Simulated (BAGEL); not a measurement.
# C3HNO (cyanoketene) at HF/3-21G (density fitting with qzvpp-jkfit)

What is the energy change on altering one bond length of C3HNO (cyanoketene) at HF/3-21G (density fitting with qzvpp-jkfit)? 

Program for the calculation: BAGEL 1.2.2.

1 further run of the same task is left out (set aside as unsound or not needed).

## (1) The system as given

C3HNO has 6 atoms, charge 0, and is taken as a singlet. SMILES: `N#CC=C=O`. Geometry: relaxed at GFN2-xTB.

Bond lengths: N1–C2 1.145 Å, C2–C3 1.405 Å, C3–C4 1.304 Å, C4–O5 1.154 Å, C3–H6 1.078 Å. Angles: N1–C2–C3 178.5°, C2–C3–C4 121.6°, C3–C4–O5 179.7°, C2–C3–H6 117.1°, C4–C3–H6 121.3°.

## (2) A single-point energy at HF/3-21G (density fitting with qzvpp-jkfit)

Input file input.json:

```json
{ "bagel": [

{
  "title": "molecule",
  "basis": "3-21g",
  "df_basis": "qzvpp-jkfit",
  "angstrom": true,
  "geometry": [
    { "atom": "N", "xyz": [    0.319850,   -2.191310,    0.741300 ] },
    { "atom": "C", "xyz": [    0.290700,   -1.077520,    0.476500 ] },
    { "atom": "C", "xyz": [    0.281600,    0.295720,    0.177810 ] },
    { "atom": "C", "xyz": [   -0.571500,    0.806770,   -0.665180 ] },
    { "atom": "O", "xyz": [   -1.328460,    1.253510,   -1.412850 ] },
    { "atom": "H", "xyz": [    1.007820,    0.912820,    0.682410 ] }
  ]
},
{
  "title": "hf",
  "charge": 0
},
{
  "title": "print",
  "file": "orbitals.molden",
  "orbitals": true
}

]}
```

The run is started by

```bash
BAGEL_NUM_THREADS=1 BAGEL input.json > input.out
```

The log of the run:

```text
* using 1 threads per process

  ===============================================================
  ===============================================================

  *** Geometry ***

  { "atom" : "N", "xyz" : [      0.604429,     -4.140976,      1.400854 ] },
  { "atom" : "C", "xyz" : [      0.549343,     -2.036218,      0.900454 ] },
  { "atom" : "C", "xyz" : [      0.532147,      0.558830,      0.336012 ] },
  { "atom" : "C", "xyz" : [     -1.079978,      1.524574,     -1.257008 ] },
  { "atom" : "O", "xyz" : [     -2.510426,      2.368791,     -2.669900 ] },
  { "atom" : "H", "xyz" : [      1.904504,      1.724980,      1.289568 ] },

  Number of auxiliary basis functions:      397

  Since a DF basis is specified, we compute 2- and 3-index integrals:
    o Being stored without compression. Storage requirement is 0.007 GB

  Number of basis functions:       47
  Number of electrons      :       34

    * METHOD: MOLECULE                             0.09

  *** RHF ***

  === Nuclear Repulsion ===
   125.8504628739

      * DIIS with orbital gradients will be used.

  === RHF iteration (3-21g) ===
      0       -241.86363327          0.03458603           0.02
      1       -241.91653620          0.03465486           0.02
      2       -242.08524886          0.00328598           0.02
      3       -242.08849206          0.00134878           0.02
      4       -242.08916195          0.00045233           0.02
      5       -242.08927464          0.00020560           0.02
      6       -242.08929106          0.00013017           0.02
      7       -242.08929862          0.00003323           0.02
      8       -242.08929922          0.00001127           0.02
      9       -242.08929927          0.00000662           0.02
     10       -242.08929927          0.00000260           0.02
     11       -242.08929928          0.00000059           0.02
     12       -242.08929928          0.00000036           0.02
     13       -242.08929928          0.00000019           0.02
     14       -242.08929928          0.00000008           0.02
     15       -242.08929928          0.00000004           0.02
     16       -242.08929928          0.00000003           0.02
     17       -242.08929928          0.00000001           0.02
     18       -242.08929928          0.00000000           0.02
    * SCF iteration converged.

    * Permanent dipole moment:
           (   -0.237232,    -1.321278,     0.071696) a.u.

    * METHOD: HF                                   0.38

    * METHOD: PRINT                                0.00

  ===============================================================
```

Run time: 0.64 s. Hardware: 1 thread of Arm Neoverse V2, shared host; peak memory 0.08 GiB.

## (3) The distorted shape at the same level

Input file input.json:

```json
{ "bagel" : [

{
  "title" : "molecule",
  "basis" : "3-21g",
  "df_basis" : "qzvpp-jkfit",
  "angstrom" : true,
  "geometry" : [
    { "atom" : "N", "xyz" : [       0.322580,      -2.603291,       0.830909 ] },
    { "atom" : "C", "xyz" : [       0.293430,      -1.489501,       0.566109 ] },
    { "atom" : "C", "xyz" : [       0.281600,       0.295720,       0.177810 ] },
    { "atom" : "C", "xyz" : [      -0.571500,       0.806770,      -0.665180 ] },
    { "atom" : "O", "xyz" : [      -1.328460,       1.253510,      -1.412850 ] },
    { "atom" : "H", "xyz" : [       1.007820,       0.912820,       0.682410 ] }
  ]
},

{
  "title" : "hf",
  "charge" : 0
},

{
  "title" : "print",
  "file" : "orbitals.molden",
  "orbitals" : true
}

]}
```

The run is started by

```bash
BAGEL_NUM_THREADS=1 BAGEL input.json > input.out
```

The log of the run:

```text
* using 1 threads per process

  ===============================================================
  ===============================================================

  *** Geometry ***

  { "atom" : "N", "xyz" : [      0.609588,     -4.919507,      1.570190 ] },
  { "atom" : "C", "xyz" : [      0.554502,     -2.814749,      1.069791 ] },
  { "atom" : "C", "xyz" : [      0.532147,      0.558830,      0.336012 ] },
  { "atom" : "C", "xyz" : [     -1.079978,      1.524574,     -1.257008 ] },
  { "atom" : "O", "xyz" : [     -2.510426,      2.368791,     -2.669900 ] },
  { "atom" : "H", "xyz" : [      1.904504,      1.724980,      1.289568 ] },

  Number of auxiliary basis functions:      397

  Since a DF basis is specified, we compute 2- and 3-index integrals:
    o Being stored without compression. Storage requirement is 0.007 GB

  Number of basis functions:       47
  Number of electrons      :       34

    * METHOD: MOLECULE                             0.09

  *** RHF ***

  === Nuclear Repulsion ===
   118.1273482562

      * DIIS with orbital gradients will be used.

  === RHF iteration (3-21g) ===
      0       -241.80250845          0.03472332           0.02
      1       -241.83543158          0.03600313           0.02
      2       -242.01588245          0.00337880           0.02
      3       -242.02005021          0.00136063           0.02
      4       -242.02075023          0.00045373           0.02
      5       -242.02086696          0.00015991           0.02
      6       -242.02087938          0.00009882           0.02
      7       -242.02088273          0.00003816           0.02
      8       -242.02088356          0.00001367           0.02
      9       -242.02088364          0.00000681           0.02
     10       -242.02088365          0.00000338           0.02
     11       -242.02088366          0.00000071           0.02
     12       -242.02088366          0.00000039           0.02
     13       -242.02088366          0.00000025           0.02
     14       -242.02088366          0.00000011           0.02
     15       -242.02088366          0.00000006           0.02
     16       -242.02088366          0.00000004           0.02
     17       -242.02088366          0.00000002           0.02
     18       -242.02088366          0.00000001           0.02
    * SCF iteration converged.

    * Permanent dipole moment:
           (   -0.266895,    -1.422106,     0.067135) a.u.

    * METHOD: HF                                   0.37

    * METHOD: PRINT                                0.00

  ===============================================================
```

Run time: 0.62 s. Hardware: 1 thread of Arm Neoverse V2, shared host; peak memory 0.08 GiB.

## (4) What came out

At HF/3-21G (density fitting with qzvpp-jkfit):

| quantity | value |
| --- | --- |
| first shape: total energy | -242.08930 Eh |
| first shape: dipole moment | 3.42 D |
| first shape: HOMO energy | -10.41 eV |
| first shape: LUMO energy | 2.38 eV |
| first shape: HOMO–LUMO gap | 12.79 eV |
| distorted shape: total energy | -242.02088 Eh |
| distorted shape: dipole moment | 3.68 D |
| distorted shape: HOMO energy | -10.99 eV |
| distorted shape: LUMO energy | 1.40 eV |
| distorted shape: HOMO–LUMO gap | 12.39 eV |
| energy change with the C2–C3 bond stretched from 1.405 to 1.827 Å | 1.862 eV |

What this shows: With the C2–C3 bond stretched from 1.405 to 1.827 Å the energy rises by 1.86 eV (180 kJ/mol). The first shape isn't relaxed at this level, so the change isn't measured from a minimum.
